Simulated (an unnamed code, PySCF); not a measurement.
Pair of molecules: CH2O (SMILES C=O) (first 4 atoms) with CH2O (SMILES C=O); geometry from B3LYP-D3(BJ)/def2-TZVP, rigid monomers moved along the line of their centres of mass till C1···O6 is 2.41 Å.
(charge 0, multiplicity 1):
```xyz
8

C      0.4344    -0.1544    -0.1398
O     -0.1445     0.8975    -0.2220
H     -0.1003    -1.1209    -0.1396
H      1.5356    -0.2159    -0.0809
C     -0.0804     0.6118     2.5951
O      0.4862    -0.3949     2.2607
H     -0.2445     0.8511     3.6614
H     -0.4586     1.3356     1.8516
```

Counterpoise-corrected where a basis set is named; no monomer relaxation. Rows marked so take none.

Rows in 3-21G, 6-31G* carry no dispersion term and start afresh at each structure (6-31G* with six Cartesian d functions).

Run with the unnamed code with Gaussian orbitals; PySCF for 3-21G rows, 6-31G* rows, the dispersion terms. Values without a source in brackets are computed.

**Question.** One of these levels gives -7.51 kcal/mol for the interaction energy. Which one is it?
A) HF/6-31G*
B) B3LYP-D4/def2-TZVPPD
C) PBE-D4/def2-TZVPPD
D) B3LYP/3-21G (no counterpoise)

**Answer.** D, B3LYP/3-21G (no counterpoise). The others give 0.97 (HF/6-31G*), -4.57 (PBE-D4/def2-TZVPPD), -3.55 (B3LYP-D4/def2-TZVPPD)
